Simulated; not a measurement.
## Lattice constants (Å) in related cells

A. GaAs (zinc blende, F-43m)
B. BP (zinc blende, F-43m)

Plane-wave PAW calculations with the program, its default PAW set. Each column's cells are at rest at that level. Cells are local rest points, mostly with their start's symmetry. Distinct lengths of the conventional cell; for sheets those of the run's cell.

```tsv
cell	PBE
A	5.746
B	4.548
```

With PBE the first length of A exceeds that of B by 1.198 Å.
